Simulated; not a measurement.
Basis-set extrapolation for C$_{5}$H$_{6}$O, SMILES `C#CCC(C)=O` (PBE0-D4/def2-TZVP geometry, frozen core, the Gaussian-basis code of the program). Multiplicity 1, RHF reference.

|  | def2-TZVPP | def2-QZVPP |
| --- | --- | --- |
| HF | -267.735822 | -267.747607 |
| MP2 correlation | -1.024368 | -1.093748 |
| CCSD(T) correlation | -1.104334 | not run |

Energies in hartree. Use E(X) = E(∞) + A·exp(−7.88·√X) for Hartree–Fock and E(X) = E(∞) + B·X^(−2.97) for correlation, with X = 3 and 4, and add CCSD(T) minus MP2 of the smaller set to the MP2 limit.

Task: What is the CCSD(T) energy at the basis-set limit?

Result: HF limit: -267.747607 + (-0.011785) × 0.13774 = -267.74923. MP2 limit: -1.093748 + (-0.069380) × 0.74074 = -1.14514. Higher-order term: -1.104334 − (-1.024368) = -0.07997. Total: -268.97434 hartree, 352.3 kJ/mol below CCSD(T)/def2-TZVPP.

Wall times of runs on this molecule (12 atoms): PBE0-D4/def2-TZVPP single point, 1.6 s; PBE0-D4/def2-TZVP vibrational analysis, 97 s. They ran on 4 threads of Intel Xeon 6975P-C. The hosts were shared with other jobs. The program was a development build.
